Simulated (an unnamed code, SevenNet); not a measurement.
For HgI₂ (P4₂/nmc, No. 137), the machine-learned potential SevenNet-0 (trained on PBE and PBE+U data) gives:

| Quantity | Value |
|---|---|
| lattice constant a | 4.543 Å |
| lattice parameter c | 13.384 Å |

Problem. What does r²SCAN in the unnamed code (plane waves, PAW) give for the same quantities?

Solution. 
- lattice constant a: 4.450 Å (shrinks by 2.0 %)
- lattice parameter c: 13.006 Å (decreases by 2.8 %)

Changes are worked out from the printed values.

Unless a cell is named, each level is at its own relaxed cell (SevenNet-0 46.04, r²SCAN 42.93 Å³/atom).

Levels without +SOC leave out spin–orbit coupling, which shifts energies and cells of such heavy elements.

Caveats: the relaxation could not lower the start's symmetry, so the cell can be a saddle point above a distorted one (SevenNet-0, r²SCAN). The unnamed code's density-functional and Hartree–Fock values are scalar-relativistic unless marked +SOC, with PAW data made under PBE.

The unnamed code is a first-principles code.
